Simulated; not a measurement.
Input (PBE0/def2-TZVP):

Input:
```yaml
crystal:
  periodic: [false, false, false]
  atoms:
    - {symbol: Si, position_ang: [-0.00000000, -0.00000000, 0.00000000]}
    - {symbol: H, position_ang: [0.87559489, 0.85467525, 0.83309847]}
    - {symbol: H, position_ang: [-0.82219976, -0.86546541, 0.87529791]}
    - {symbol: H, position_ang: [-0.88619780, 0.85452031, -0.82197187]}
    - {symbol: H, position_ang: [0.83280267, -0.84373015, -0.88642451]}
basis:
  gaussian:
    orbitals: def2-TZVP
hamiltonian:
  xc: {name: PBE0}
relax: {f_tol: 0.003, max_steps: 100}
```

End of the output:

```
integrals: 0.01 GiB planned
444 factors; their error is unknown
mean field: 0.11 GiB planned
mean field evaluation 1: about -7938.7816 eV, gradient 8.6e0 eV
mean field evaluation 2: about -7939.0048 eV, gradient 3.9e0 eV
mean field evaluation 4: about -7939.0503 eV, gradient 8.0e-2 eV
mean field evaluation 8: about -7939.0847 eV, gradient 4.0e-4 eV
mean field -7939.08466234 eV, -291.7559800363 hartree, gradient 2.9e-5 eV, S^2 0.000000; 0 other end points of the search recorded, 0 dependent functions left out
the calculation of the forces begins
reference -7939.08468863 eV, -291.7559810021 hartree; 9, 9 occupied and 52, 52 virtual orbitals, 444 factors
relax step   1: F+E_penalty+E_count = -7939.08466234 eV  Δ(F+E_penalty+E_count) = +0.000e0 eV  max|allowed force component| = 4.984e-2 eV/Å  Δτ_max = 0.0000 Å  (19 SCF iters, accepted)
these checks for a lower state are left out or cut short: starts, cluster_reference, orbital_swaps, neighbouring_geometries, increment
integrals: 0.01 GiB planned
444 factors; their error is unknown
mean field: 0.11 GiB planned
mean field evaluation 16: about -7939.0854 eV, gradient 8.4e-6 eV
mean field -7939.08535392 eV, -291.7560054512 hartree, gradient 8.4e-6 eV, S^2 0.000000; 0 other end points of the search recorded, 0 dependent functions left out
the calculation of the forces begins
reference -7939.08538021 eV, -291.7560064175 hartree; 9, 9 occupied and 52, 52 virtual orbitals, 444 factors
relax step   2: F+E_penalty+E_count = -7939.08535392 eV  Δ(F+E_penalty+E_count) = -6.916e-4 eV  max|allowed force component| = 1.247e-2 eV/Å  Δτ_max = 0.0033 Å  (18 SCF iters, accepted)
these checks for a lower state are left out or cut short: starts, cluster_reference, orbital_swaps, neighbouring_geometries, increment
integrals: 0.01 GiB planned
444 factors; their error is unknown
mean field: 0.11 GiB planned
mean field -7939.08540062 eV, -291.7560071673 hartree, gradient 4.9e-5 eV, S^2 0.000000; 0 other end points of the search recorded, 0 dependent functions left out
the calculation of the forces begins
reference -7939.08542692 eV, -291.7560081338 hartree; 9, 9 occupied and 52, 52 virtual orbitals, 444 factors
relax step   3: F+E_penalty+E_count = -7939.08540062 eV  Δ(F+E_penalty+E_count) = -4.670e-5 eV  max|allowed force component| = 3.285e-5 eV/Å  Δτ_max = 0.0011 Å  (16 SCF iters, accepted)
integrals: 0.01 GiB planned
444 factors; their error is unknown
mean field: 0.11 GiB planned
mean field evaluation 32: about -7939.0854 eV, gradient 3.9e-4 eV
mean field -7939.08540062 eV, -291.7560071673 hartree, gradient 4.9e-5 eV, S^2 0.000000; 1 other end points of the search recorded, 0 dependent functions left out
the calculation of the forces begins
reference -7939.08542692 eV, -291.7560081338 hartree; 9, 9 occupied and 52, 52 virtual orbitals, 444 factors
Total energy: -7939.08542692 eV, -291.7560081338 hartree
Atom 0 at    -0.000000     0.000000    -0.000000 Å, force     0.000000    -0.000000     0.000000 eV/Å
Atom 1 at     0.878225     0.857243     0.835601 Å, force     0.000032     0.000032     0.000031 eV/Å
Atom 2 at    -0.824670    -0.868065     0.877927 Å, force    -0.000030    -0.000032     0.000032 eV/Å
Atom 3 at    -0.888860     0.857087    -0.824441 Å, force    -0.000033     0.000032    -0.000030 eV/Å
Atom 4 at     0.835304    -0.846265    -0.889087 Å, force     0.000031    -0.000031    -0.000033 eV/Å
Dipole moment:    -0.000000     0.000000    -0.000000 e Å
```
